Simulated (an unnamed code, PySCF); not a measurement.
Acid–base and redox partners of methanol (`CO`). Gas-phase values, no solvent. One relaxed conformer stands for each flexible species; it need not be the lowest. Strings in code marks are SMILES.

Quantity: vertical ionisation energy (energy after one electron is removed minus that of the parent at the parent's geometry), in eV.

Level 1: frozen-core CCSD(T)/cc-pVTZ // PBE0-D3(BJ)/def2-TZVP (unnamed code)
Level 2: PBE-D3(BJ)/def2-TZVP // PBE0-D3(BJ)/def2-TZVP (PySCF)
Level 3: PBE/6-31G* // PBE0-D3(BJ)/def2-TZVP (PySCF)
Level 4: SVWN5/6-31G* // PBE0-D3(BJ)/def2-TZVP (PySCF)

| species | level 2 | level 3 | level 4 |
|---|---|---|---|
| `CO` | 10.65 | 10.40 | 10.55 |

Question: What does level 1 give for each?

Answer: 
- `CO`: 10.94
